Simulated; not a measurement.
Program: an electronic-structure code.

Input file:

```yaml
crystal:
  periodic: [false, false, false]
  atoms:
    - { symbol: C, position_ang: [-1.028912, 0.830579, -0.35661] }
    - { symbol: C, position_ang: [0.191128, 0.588532, 0.129228] }
    - { symbol: Al, position_ang: [0.926778, -1.155376, 0.258767] }
    - { symbol: H, position_ang: [-1.687428, 0.028772, -0.713742] }
    - { symbol: H, position_ang: [-1.465054, 1.834706, -0.437026] }
    - { symbol: H, position_ang: [0.757296, 1.472062, 0.4561] }
    - { symbol: H, position_ang: [2.306743, -1.34653, 0.811082] }
    - { symbol: H, position_ang: [0.091449, -2.309944, -0.2036] }
basis:
  gaussian: { orbitals: STO-3G }
hamiltonian:
  xc: pbe0
  dispersion: d4
neb:
  order_check: false
  images: 9
  f_tol: 0.05
  max_iterations: 8
  final_atoms:
    - { symbol: C, position_ang: [-1.02840644, 0.82922726, -0.35556041] }
    - { symbol: C, position_ang: [0.19304473, 0.58991459, 0.12783106] }
    - { symbol: Al, position_ang: [0.92635164, -1.15458781, 0.25866003] }
    - { symbol: H, position_ang: [-1.4659418, 1.83265255, -0.43716042] }
    - { symbol: H, position_ang: [-1.6867365, 0.02558536, -0.70907853] }
    - { symbol: H, position_ang: [0.75893192, 1.47500329, 0.45110327] }
    - { symbol: H, position_ang: [2.30394213, -1.34741139, 0.81588648] }
    - { symbol: H, position_ang: [0.09081433, -2.30758285, -0.20748247] }
  initial_path:
    images:
      - { positions_ang: [[-1.028912, 0.830579, -0.35661], [0.191128, 0.588532, 0.129228], [0.926778, -1.155376, 0.258767], [-1.687428, 0.028772, -0.713742], [-1.465054, 1.834706, -0.437026], [0.757296, 1.472062, 0.4561], [2.306743, -1.34653, 0.811082], [0.091449, -2.309944, -0.2036]] }
      - { positions_ang: [[-1.03392129, 0.83047643, -0.34388641], [0.16947656, 0.5990913, 0.15353256], [0.92273809, -1.15071709, 0.23660036], [-1.74077187, 0.1567683, -0.53311677], [-1.39683614, 1.69918585, -0.6260653], [0.72729628, 1.46976831, 0.51836856], [2.32365749, -1.35064348, 0.81844481], [0.12036087, -2.31112861, -0.2796788]] }
      - { positions_ang: [[-1.03893058, 0.83037385, -0.33116282], [0.14782513, 0.60965059, 0.17783711], [0.91869818, -1.14605819, 0.21443371], [-1.79411574, 0.2847646, -0.35249154], [-1.32861828, 1.56366569, -0.81510461], [0.69729656, 1.46747462, 0.58063712], [2.34057199, -1.35475696, 0.82580761], [0.14927275, -2.31231322, -0.35575759]] }
      - { positions_ang: [[-1.04393987, 0.83027128, -0.31843923], [0.12617369, 0.62020989, 0.20214167], [0.91465827, -1.14139928, 0.19226707], [-1.84745961, 0.41276091, -0.17186631], [-1.26040042, 1.42814554, -1.00414391], [0.66729684, 1.46518094, 0.64290568], [2.35748648, -1.35887043, 0.83317042], [0.17818462, -2.31349783, -0.43183639]] }
      - { positions_ang: [[-1.04894916, 0.8301687, -0.30571565], [0.10452225, 0.63076918, 0.22644623], [0.91061836, -1.13674037, 0.17010043], [-1.90080348, 0.54075721, 0.00875893], [-1.19218256, 1.29262538, -1.19318321], [0.63729712, 1.46288725, 0.70517424], [2.37440097, -1.36298391, 0.84053322], [0.20709649, -2.31468244, -0.50791519]] }
      - { positions_ang: [[-1.05395846, 0.83006613, -0.29299206], [0.08287082, 0.64132848, 0.25075078], [0.90657845, -1.13208146, 0.14793379], [-1.95414734, 0.66875351, 0.18938416], [-1.1239647, 1.15710523, -1.38222252], [0.6072974, 1.46059356, 0.7674428], [2.39131547, -1.36709739, 0.84789603], [0.23600836, -2.31586705, -0.58399398]] }
      - { positions_ang: [[-1.04884805, 0.82989836, -0.30550573], [0.1049056, 0.6310457, 0.22616684], [0.91053309, -1.13658273, 0.17007903], [-1.85650624, 0.90153332, 0.06407524], [-1.23651906, 0.93080125, -1.24759372], [0.6376243, 1.46347551, 0.7041749], [2.3738408, -1.36316019, 0.84149412], [0.20696956, -2.31421021, -0.50869168]] }
      - { positions_ang: [[-1.04373765, 0.82973058, -0.3180194], [0.12694038, 0.62076292, 0.20158289], [0.91448773, -1.141084, 0.19222428], [-1.75886513, 1.13431313, -0.06123367], [-1.34907342, 0.70449728, -1.11296492], [0.66795121, 1.46635745, 0.64090699], [2.35636613, -1.35922299, 0.83509221], [0.17793075, -2.31255337, -0.43338938]] }
      - { positions_ang: [[-1.03862725, 0.82956281, -0.33053307], [0.14897516, 0.61048014, 0.17699895], [0.91844236, -1.14558527, 0.21436953], [-1.66122402, 1.36709294, -0.18654259], [-1.46162778, 0.4781933, -0.97833612], [0.69827811, 1.4692394, 0.57763908], [2.33889146, -1.35528579, 0.8286903], [0.14889194, -2.31089653, -0.35808708]] }
      - { positions_ang: [[-1.03351685, 0.82939504, -0.34304674], [0.17100995, 0.60019737, 0.152415], [0.922397, -1.15008654, 0.23651478], [-1.56358291, 1.59987274, -0.3118515], [-1.57418214, 0.25188933, -0.84370733], [0.72860501, 1.47212134, 0.51437117], [2.32141679, -1.35134859, 0.82228839], [0.11985314, -2.30923969, -0.28278477]] }
      - { positions_ang: [[-1.02840644, 0.82922726, -0.35556041], [0.19304473, 0.58991459, 0.12783106], [0.92635164, -1.15458781, 0.25866003], [-1.4659418, 1.83265255, -0.43716042], [-1.6867365, 0.02558536, -0.70907853], [0.75893192, 1.47500329, 0.45110327], [2.30394213, -1.34741139, 0.81588648], [0.09081433, -2.30758285, -0.20748247]] }
  spring: -5.0
```

Run as:

```bash
$ dft run input.yaml --threads 1 --pin off --max-ram 2048MiB --backend cpu --events-out ev --progress --plain --runs-dir out
```

Task: What does the program answer?

Result: The input was rejected before any iteration.

```
Error: invalid value for `neb.spring`: must be finite and > 0; got -5 eV/Å²
```

The PBE0-D4/STO-3G path search behind this (8 atoms in its input) lasted 0.04 s of wall time on one thread of Arm Neoverse V1. The host was shared with other jobs. The program was a development build.
